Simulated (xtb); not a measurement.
Here is a job for xtb.
```
$ xtb mol.xyz --gfn 2 --chrg -1 --uhf 0 --json

# file mol.xyz
7

C     -0.16079522    -0.43123962     0.82496890
N     -0.04690199     0.84606507     0.03823031
C     -0.06119334    -0.43157791    -0.65959021
H      0.89857707     1.26186457     0.00389369
H     -0.96343833    -0.59326471    -1.26661453
H      0.87775281    -0.71036885     1.24431280
H      0.84735364    -0.70378134    -1.24147629
```

Task: What does this run give for the HOMO-LUMO gap, partial charges in atom order, total energy?

Result: 
HOMO-LUMO gap: 6.94 eV
partial charges in atom order: C1 -0.27, N2 -0.38, C3 0.05, H4 0.02, H5 -0.10, H6 -0.19, H7 -0.13
total energy: -9.2906 Eh
